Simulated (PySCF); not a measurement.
HCl, charge -1, doublet, at the geometry of the source list (a state made from the parent by changing its charge; the spin is typed, not shown lowest) (in this run its highest filled SCF level lies above zero, so its values depend strongly on the basis, on diffuse functions most of all). Base run: BLYP/def2-SV(P) (PySCF).

Geometry (Å):
```xyz
2

Cl     0.6381     0.0000     0.0000
H     -0.6381     0.0000     0.0000
```
Charge -1, spin multiplicity 2.
Orbitals are unrestricted.
All else is at PySCF's defaults.
Base energy -460.50584 Eh.

The base run was repeated with changes; each row names its change, and settings that it needs were set with it.

| change | ΔE vs base (µEh) | grid points | electrons on the grid |
|---|---|---|---|
| base | 0.0 | 28688 | 19.00000 |
| grids.level = 2 | -0.4 | 17120 | 19.00000 |
| grids.radi_method = gauss_chebyshev | 0.0 | 28256 | 19.00000 |
| grids.atom_grid = (99, 590) | 0.0 | 63072 | 19.00000 |
| grids.prune = dft.gen_grid.sg1_prune | -23.7 | 10808 | 19.00005 |
| grids.level = 1 | -8.9 | 8792 | 19.00002 |
| grids.level = 4 | 0.1 | 44400 | 19.00000 |
| grids.atom_grid = (150, 974) | 0.0 | 157080 | 19.00000 |
| grids.prune = off | -0.1 | 49824 | 19.00000 |
| small_rho_cutoff = 0 | 0.0 | 28688 | 19.00000 |
| grids.level = 5 | 0.0 | 66592 | 19.00000 |

Open shells are given as the SCF converged; they aren't shown to be the lowest states, and a large step between rows can be another state.
